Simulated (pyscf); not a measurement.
`[Cl-]` + `[CH3][CH2][Br]` → `[CH3][CH2][Cl]` + `[Br-]`, a substitution at C (singlet surface; Br–C broken, C–Cl formed). Structures and frequencies: ωB97X-D3(BJ)/def2-SVPD in PySCF. Energies in kcal/mol from the separated reactants.

Small-basis levels: PySCF, no dispersion term, spherical d functions. AM1 to PM7: differences of heats of formation from MOPAC. Cost: rough CPU time at the saddle relative to B3LYP/6-31G*+LANL2DZ, from one job on a shared machine.

| level | barrier | reaction energy | cost |
|---|---|---|---|
| HF/STO-3G | 33.7 | +22.5 | 0.06 |
| HF/3-21G | 1.9 | +11.2 | 0.10 |
| MP2/6-31G*+LANL2DZ | 1.1 | -11.2 | 0.1 |
| SVWN5/6-31G*+LANL2DZ | -19.5 | -13.8 | 1 |
| PBE/6-31G*+LANL2DZ | -15.5 | -12.8 | 2 |
| B3LYP/STO-3G | 5.2 | +25.8 | 0.8 |
| B3LYP/3-21G | -6.0 | +12.4 | 1.0 |
| PBE/def2-SVP | -21.4 | -18.7 | 2 |
| AM1 | 13.7 | +4.5 | – |
| PM3 | -7.9 | -16.7 | – |
| PM6 | -4.7 | -5.8 | – |
| PM7 | -0.8 | -9.4 | – |
| ωB97M-D3(BJ)/def2-TZVPD | 1.0 | -8.8 | – |

Against the last row the barrier runs from -22.4 (PBE/def2-SVP) to +32.7 kcal/mol (HF/STO-3G). At HF/3-21G, SVWN5/6-31G*+LANL2DZ, PBE/6-31G*+LANL2DZ, B3LYP/STO-3G, B3LYP/3-21G, PBE/def2-SVP, PM3, PM6, PM7 this geometry lies under the separated species of one side. With bound ion–molecule complexes on both sides, that doesn't rule out a barrier between them. Each of these entries is a single point on another level's saddle. ωB97M-D3(BJ)/def2-TZVPD has limits of its own. On the reactant side the descent ends in a bound adduct, 12.0 kcal/mol under the separated species and 14.3 kcal/mol under the saddle at ωB97X-D3(BJ)/def2-TZVPD. On the product side the descent ends in a complex, 6.6 kcal/mol under the separated species and 17.0 kcal/mol under the saddle at ωB97X-D3(BJ)/def2-TZVPD. One saddle was located; it need not be the lowest between these sides. The angle at the attacked C is 164°. In the def2 sets elements up to Kr have no core potential.
